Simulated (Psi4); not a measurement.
# U-wB97X-V/def2-SVPD run of CH5B− (SMILES [BH2-]C)

What is the vertical doublet–quartet gap of CH5B− at U-wB97X-V/def2-SVPD? 

The calculation is run with Psi4 1.11.

2 further runs of the same task are left out: 2 set aside as unsound or not needed.

## Step 1: The structure to begin with

CH5B−: 7 atoms, total charge -1, spin state doublet. SMILES: `[BH2-]C`. The coordinates come from a GFN2-xTB relaxation.

Bond lengths: B1–C2 1.642 Å, B1–H3 1.245 Å, B1–H4 1.245 Å, C2–H5 1.102 Å, C2–H6 1.114 Å, C2–H7 1.102 Å. Angles: B1–C2–H5 112.7°, B1–C2–H6 114.9°, B1–C2–H7 112.6°, C2–B1–H3 113.3°, C2–B1–H4 113.3°, H5–C2–H6 104.9°, H5–C2–H7 105.8°, H6–C2–H7 104.9°, H3–B1–H4 112.0°.

## Step 2: A single-point energy at U-wB97X-V/def2-SVPD

ch5b.in

```
memory 1600 mb

molecule mol {
  -1 2
  B     -0.367620    -0.876680     0.296410
  C      0.129860     0.657930    -0.010930
  H      0.566410    -1.652080     0.572900
  H     -1.111250    -1.340120    -0.587590
  H      0.713810     1.090030     0.817870
  H      0.779370     0.770230    -0.909000
  H     -0.710590     1.350700    -0.179660
  units angstrom
  symmetry c1
  no_reorient
  no_com
}

set basis def2-SVPD
set reference uks
set puream true
set e_convergence 1e-09
set d_convergence 1e-08
set scf_type pk
set dft_radial_points 99
set dft_spherical_points 590
set maxiter 200

energy('wb97x-v')
```

Started as:

```sh
$ psi4 ch5b.in ch5b.out -n 1
```

ch5b.out:

```text
[...]
  Running in c1 symmetry.
[...]
  Nuclear repulsion =   30.809888872353742
[...]
  Multiplicity = 2
[...]
  Nalpha       = 9
  Nbeta        = 8
[...]
    Number of basis functions: 80
[...]
   @UKS iter   1:   -65.64382468156396   -5.97443e-01   6.79219e-03 DIIS/ADIIS
[...]
   @UKS iter  13:   -65.84302478822244   -1.11129e-11   6.67316e-09 DIIS
[...]
   @S^2 Observed:                7.518831092E-01
[...]
    Orbital Energies [Eh]
    ---------------------
    Alpha Occupied:
       1A    -10.057632     2A     -6.586204     3A     -0.600225
       4A     -0.358031     5A     -0.298497     6A     -0.293095
       7A     -0.185081     8A     -0.168009     9A     -0.002435
    Alpha Virtual:
      10A      0.238956    11A      0.260897    12A      0.339336
      13A      0.341608    14A      0.345667    15A      0.348104
      16A      0.366359    17A      0.380029    18A      0.393273
      19A      0.441217    20A      0.443444    21A      0.447498
      22A      0.451991    23A      0.471417    24A      0.539061
      25A      0.547878    26A      0.566150    27A      0.571356
[...]
  @UKS Final Energy:   -65.84302478822244
   => Energetics <=
    Nuclear Repulsion Energy =             30.8098888723537421
    One-Electron Energy =                -151.3746114602117814
    Two-Electron Energy =                  62.1782777699906077
    DFT Exchange-Correlation Energy =      -7.5239560264959273
    Empirical Dispersion Energy =           0.0000000000000000
    VV10 Nonlocal Energy =                  0.0673760561409265
    Total Energy =                        -65.8430247882224364
[...]
 Multipole Moments:
 ------------------------------------------------------------------------------------
     Multipole            Electronic (a.u.)      Nuclear  (a.u.)        Total (a.u.)
 ------------------------------------------------------------------------------------
 L = 1.  Multiply by 2.5417464519 to convert [e a0] to [Debye]
 Dipole X            :          2.3322168           -1.5518242            0.7803926
 Dipole Y            :          1.9352039           -0.4101840            1.5250199
 Dipole Z            :         -2.8565299            2.1372614           -0.7192685
 Magnitude           :                                                    1.8579681
[...]
```

It took 83 s on 1 thread of Intel Xeon 6975P-C (Granite Rapids), shared host; peak memory 0.8 GiB.

## Step 3: The quartet at the same level

job.py

```python
import psi4

psi4.set_memory('1600 MB')
psi4.set_num_threads(1)
psi4.core.set_output_file('ch5b.out', False)

m = psi4.geometry("""
-1 4
B     -0.367620    -0.876680     0.296410
C      0.129860     0.657930    -0.010930
H      0.566410    -1.652080     0.572900
H     -1.111250    -1.340120    -0.587590
H      0.713810     1.090030     0.817870
H      0.779370     0.770230    -0.909000
H     -0.710590     1.350700    -0.179660
symmetry c1
""")

options = {'basis': 'def2-SVPD', 'reference': 'uks', 'puream': True, 'e_convergence': 1e-09, 'd_convergence': 1e-08, 'scf_type': 'pk', 'dft_radial_points': 99, 'dft_spherical_points': 590, 'maxiter': 200}
psi4.set_options(options)

result, w = psi4.energy("WB97X-V", return_wfn=True)
print('E =', round(result, 9))
for k, v in sorted(psi4.core.scalar_variables().items()):
    print(f'{k:45s} {v:18.10f}')
```

Started as:

```sh
$ python job.py
```

ch5b.out:

```text
[...]
  Running in c1 symmetry.
[...]
  Nuclear repulsion =   30.809888872353739
[...]
  Multiplicity = 4
[...]
  Nalpha       = 10
  Nbeta        = 7
[...]
    Number of basis functions: 80
[...]
   @UKS iter   1:   -65.40609116859488   -3.59710e-01   6.58734e-03 DIIS/ADIIS
[...]
   @UKS iter  21:   -65.60695712406543   -6.83116e-11   5.15823e-09 DIIS
[...]
   @S^2 Observed:                3.755991207E+00
[...]
    Orbital Energies [Eh]
    ---------------------
    Alpha Occupied:
       1A    -10.112015     2A     -6.694314     3A     -0.661562
       4A     -0.495665     5A     -0.380676     6A     -0.344797
       7A     -0.311128     8A     -0.279316     9A     -0.095523
      10A      0.070884
    Alpha Virtual:
      11A      0.222147    12A      0.292117    13A      0.299156
      14A      0.305696    15A      0.312507    16A      0.328429
      17A      0.329546    18A      0.343371    19A      0.381797
      20A      0.401414    21A      0.418599    22A      0.419759
      23A      0.422011    24A      0.481484    25A      0.499585
[...]
  @UKS Final Energy:   -65.60695712406543
   => Energetics <=
    Nuclear Repulsion Energy =             30.8098888723537385
    One-Electron Energy =                -149.9203215717362809
    Two-Electron Energy =                  60.8609322667319432
    DFT Exchange-Correlation Energy =      -7.4238270858097231
    Empirical Dispersion Energy =           0.0000000000000000
    VV10 Nonlocal Energy =                  0.0663703943949003
    Total Energy =                        -65.6069571240654312
[...]
 Multipole Moments:
 ------------------------------------------------------------------------------------
     Multipole            Electronic (a.u.)      Nuclear  (a.u.)        Total (a.u.)
 ------------------------------------------------------------------------------------
 L = 1.  Multiply by 2.5417464519 to convert [e a0] to [Debye]
 Dipole X            :          0.1219249            0.8728851            0.9948100
 Dipole Y            :          0.5654909            1.2455982            1.8110891
 Dipole Z            :         -0.0249671           -0.9289359           -0.9539030
 Magnitude           :                                                    2.2758782
[...]
```

The script printed:

```text
E = -65.606957124
CURRENT ENERGY                                    -65.6069571241
CURRENT REFERENCE ENERGY                          -65.6069571241
DD SOLVATION ENERGY                                 0.0000000000
DFT FUNCTIONAL TOTAL ENERGY                       -65.6069571241
DFT TOTAL ENERGY                                  -65.6069571241
DFT VV10 ENERGY                                     0.0663703944
DFT XC ENERGY                                      -7.4238270858
GRID ELECTRONS ALPHA                                9.9999989393
GRID ELECTRONS BETA                                 6.9999998152
GRID ELECTRONS TOTAL                               16.9999987545
NUCLEAR REPULSION ENERGY                           30.8098888724
ONE-ELECTRON ENERGY                              -149.9203215717
PCM POLARIZATION ENERGY                             0.0000000000
PE ENERGY                                           0.0000000000
SCF ITERATION ENERGY                              -65.6069571241
SCF ITERATIONS                                     21.0000000000
SCF TOTAL ENERGY                                  -65.6069571241
TWO-ELECTRON ENERGY                                60.8609322667
XC GRID RADIAL POINTS                              99.0000000000
XC GRID SPHERICAL POINTS                          590.0000000000
XC GRID TOTAL POINTS                           392581.0000000000
```

Run time: 2.3 min. Hardware: 1 thread of Intel Xeon 6975P-C (Granite Rapids), shared host; peak memory 0.8 GiB.

## Step 4: Results

Level: U-wB97X-V/def2-SVPD.

| quantity | value |
| --- | --- |
| doublet: total energy | -65.84302 Eh |
| doublet: HOMO energy (highest over α and β) | -0.07 eV |
| doublet: LUMO energy (lowest over α and β) | 6.44 eV |
| doublet: ⟨S²⟩ | 0.752 |
| quartet: total energy | -65.60696 Eh |
| quartet: HOMO energy (highest over α and β) | 1.93 eV |
| quartet: ⟨S²⟩ | 3.756 |
| vertical energy of the quartet above the doublet | 6.424 eV |

In words: At this shape the quartet lies 6.42 eV (148 kcal/mol) above the doublet. For an anion a state so high probably lies above electron detachment. The HOMO (quartet) lies at positive energy, 1.93 eV; only total energies tell whether the electron is bound.
